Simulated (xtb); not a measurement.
xtb input:

```bash
xtb mol.xyz --gfn 2 --ohess tight --chrg -1 --uhf 1
```
mol.xyz:
```
6

C     -0.50823153    -0.00428341    -0.00074237
S      1.10287140     0.75125130    -0.06393431
H     -0.59199869    -0.55644747     0.98384717
H     -1.26469329     0.79041147    -0.02416402
H     -0.66338669    -0.70268443    -0.83172837
H      1.88183347    -0.30380476     0.01871141
```

Q: Predict the final energy.

A: -7.53818 Eh (GFN2-xTB). This is the energy after optimisation, in which the C–S bond of the methanethiol radical anion stretches far beyond its normal length, leaving a loose CH3···SH⁻ complex with most of the negative charge on SH.
